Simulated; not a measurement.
The same path of H + H5NSi (8 atoms, charge 0, multiplicity 2) was run twice with different band settings. Lost on the way: Si1–H2. Made: H2–H8.

Computed with UKS PBE0-D4/6-31G*.

Relaxed end points:

```xyz
8
Properties=species:S:1:pos:R:3
Si 0.077 0.000 -0.187
H 0.015 -0.001 1.310
N 1.652 0.000 -0.909
H 2.224 -0.829 -0.822
H 2.225 0.829 -0.821
H -0.635 1.222 -0.653
H -0.636 -1.221 -0.654
H -0.149 -0.001 3.972
```

```xyz
8
Properties=species:S:1:pos:R:3
Si 0.100 0.001 -0.404
H -0.156 -0.001 2.902
N 1.699 0.000 -1.093
H 2.269 -0.830 -0.991
H 2.270 0.830 -0.992
H -0.595 1.225 -0.915
H -0.595 -1.223 -0.914
H -0.218 -0.002 3.645
```

Common settings: spring 5.0 eV/Å²; optimiser quadratic models (default); start path through a guess of the saddle point; force threshold 0.03 eV/Å; iteration limit 60; end points relaxed.

| run | movable images | climbing image |
| --- | --- | --- |
| 1 | 7 | yes |
| 2 | 6 | no |

**Question.** What does each run give, and how far can it be trusted?

**Answer.** Run 1: converged after 7 iterations, highest image 0.072 eV above the first end. A vibrational analysis at the climbing image gives one clearly imaginary mode, 630i cm⁻¹: a first-order saddle point.
Run 2: converged after 7 iterations, highest image 0.043 eV above the first end. No image climbed, so the highest image needn't sit at the top of the path.

Wall-clock times: PBE0-D4/6-31G* relaxation (2 runs, 8 atoms), 16 s each; PBE0-D4/6-31G* vibrational analysis, 60 s; PBE0-D4/6-31G* path search (2 runs, 8 atoms), 94 s to 1.8 min each. They ran on one thread of Arm Neoverse V1. This isn't a like-for-like benchmark. The hosts were shared, and the program was a development build.
